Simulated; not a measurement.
The cluster C4⁻, relaxed as a doublet with UKS PBE-D4/def2-TZVPD, starting from the GFN2-xTB geometry. Force threshold 0.02 eV/Å.

The highest occupied level of the charge -1 doublet lies above zero (up to 0.58 eV). The electron is either unbound and held by the finite basis, or the level is raised by self-interaction error. Another isomer (doublet) lies 1.31 eV lower at PBE0-D4/def2-TZVPD; other spin states weren't run for this one.

Start:

```
atom   x (Å)   y (Å)   z (Å)
  C1  -0.503   0.330   0.510
  C2   0.510  -0.336  -0.516
  C3  -0.066   1.102  -0.559
  C4   0.059  -1.096   0.565
```

| step | energy (eV) | largest force component (eV/Å) | SCF passes |
| --- | --- | --- | --- |
| 1 | -4136.9953 | 1.939 | 20 |
| 2 | -4137.0797 | 1.237 | 23 |
| 3 | -4137.1237 | 0.862 | 25 |
| 4 | -4137.1440 | 0.566 | 27 |
| 5 | -4137.1511 | 0.132 | 23 |
| 6 | -4137.1514 | 0.006 | 22 |

Force components are those of the run's own axes.

End:

```xyz
4

C    -0.467    0.254    0.504
C     0.467   -0.254   -0.504
C    -0.042    1.111   -0.599
C     0.042   -1.111    0.599
```

By distances, no bond broke or formed. The bond that changes most is C1–C2, from 1.59 to 1.46 Å (atoms count from 1).

No frequencies were taken in this run, so the end may be a saddle point.

Hardware: 4 threads of Arm Neoverse V1 on a shared host. Wall time 4.5 s.
